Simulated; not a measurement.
Program: an electronic-structure code.

The input (input.yaml):

```yaml
crystal:
  periodic: [false, false, false]
  atoms:
    - { symbol: Al, position_ang: [0.392269, 0.0, 0.226507] }
    - { symbol: H, position_ang: [0.392332, 1.6e-05, 1.827279] }
    - { symbol: H, position_ang: [1.778697, 1.9e-05, -0.573674] }
    - { symbol: H, position_ang: [-0.994098, -3.5e-05, -0.574012] }
basis:
  gaussian: { orbitals: def2-SVP }
hamiltonian:
  xc: pbe
  dispersion: d4
neb:
  order_check: false
  images: 0
  f_tol: 0.05
  max_iterations: 8
  final_atoms:
    - { symbol: Al, position_ang: [0.19434229, 0.00471604, -1.07810587] }
    - { symbol: H, position_ang: [0.80550829, -0.00156102, 1.08056481] }
    - { symbol: H, position_ang: [1.52925505, -0.0015502, 0.75262935] }
    - { symbol: H, position_ang: [-0.95990563, -0.00160483, 0.15101171] }
  initial_path:
    images:
      - { positions_ang: [[0.392269, 0.0, 0.226507], [0.392332, 1.6e-05, 1.827279], [1.778697, 1.9e-05, -0.573674], [-0.994098, -3.5e-05, -0.574012]] }
      - { positions_ang: [[0.29420418, -2.48e-06, 0.16987605], [0.59613772, 1.86e-05, 1.69056798], [1.76217083, 2.113e-05, -0.32881636], [-1.08331272, -3.725e-05, -0.62552767]] }
      - { positions_ang: [[0.19613935, -4.95e-06, 0.1132451], [0.79994343, 2.12e-05, 1.55385696], [1.74564466, 2.325e-05, -0.08395873], [-1.17252744, -3.95e-05, -0.67704333]] }
      - { positions_ang: [[0.09807453, -7.43e-06, 0.05661415], [1.00374915, 2.381e-05, 1.41714594], [1.72911849, 2.538e-05, 0.16089891], [-1.26174217, -4.176e-05, -0.728559]] }
      - { positions_ang: [[9.7e-06, -9.9e-06, -1.68e-05], [1.20755486, 2.641e-05, 1.28043492], [1.71259232, 2.75e-05, 0.40575655], [-1.35095689, -4.401e-05, -0.78007466]] }
      - { positions_ang: [[0.04859285, 0.00117158, -0.26953907], [1.10704322, -0.00037045, 1.23046739], [1.66675801, -0.00036692, 0.49247475], [-1.25319407, -0.00043421, -0.54730307]] }
      - { positions_ang: [[0.09717599, 0.00235307, -0.53906133], [1.00653158, -0.0007673, 1.18049986], [1.62092369, -0.00076135, 0.57919295], [-1.15543126, -0.00082442, -0.31453148]] }
      - { positions_ang: [[0.14575914, 0.00353455, -0.8085836], [0.90601994, -0.00116416, 1.13053234], [1.57508937, -0.00115577, 0.66591115], [-1.05766844, -0.00121462, -0.08175989]] }
      - { positions_ang: [[0.19434229, 0.00471604, -1.07810587], [0.80550829, -0.00156102, 1.08056481], [1.52925505, -0.0015502, 0.75262935], [-0.95990563, -0.00160483, 0.15101171]] }
```

Run as:

```bash
$ dft run input.yaml --threads 1 --pin off --max-ram 2048MiB --backend cpu --events-out ev --progress --plain --runs-dir out
```

Problem. Does this input run?

Solution. The program refused the input.

```
Error: 2 input errors — fix all and re-run
  1. invalid value for `neb.images`: must be ≥ 1; got 0
  2. invalid value for `neb.initial_path`: its number of entries is 9 where neb.images is 0 — a listed band holds both endpoints and every movable image in path order, neb.images + 2 = 2 entries, and is never re-spaced: set neb.images to 7, or list 2 entries
```

Time and hardware: the PBE-D4/def2-SVP path search behind this (4 atoms in its input) lasted 0.03 s of wall time on one thread of Arm Neoverse V1. The host was shared, and the program was a development build.
